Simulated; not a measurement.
in.yaml

```yaml
crystal:
  periodic: [false, false, false]
  atoms:
    - {symbol: Be, position_ang: [0.000000, 0.000000, 0.172800]}
    - {symbol: Na, position_ang: [0.000000, 0.000000, -2.504600]}
    - {symbol: H, position_ang: [0.000000, 0.000000, 2.331800]}
basis:
  gaussian: {orbitals: x2c-TZVPPall}
magnetization: {spin_polarized: false}
correlation: {method: mp2, frozen_orbitals: {Be: 9}}
accuracy: high
scf: {omitted_lower_state_checks: [cluster_reference]}
```

```sh
$ dft run in.yaml --threads 1 --pin off --events-out ev --progress --plain --max-ram 2393MiB
```

Task: One thing in this input was set wrong on purpose, beside settings that are merely unusual. What is the gravest fault, and what does the program do?

Result: Wrong frozen-orbital counts. How the run ends: refused.
```
these checks for a lower state are left out or cut short: cluster_reference
Error: "frozen_orbitals" has no count for Na
```

Run time: the MP2/x2c-TZVPPall run behind this (3 atoms in its input) lasted 0.06 s of wall time on one thread of Intel Xeon at 2.6 GHz. The host was shared, and the program was a development build.
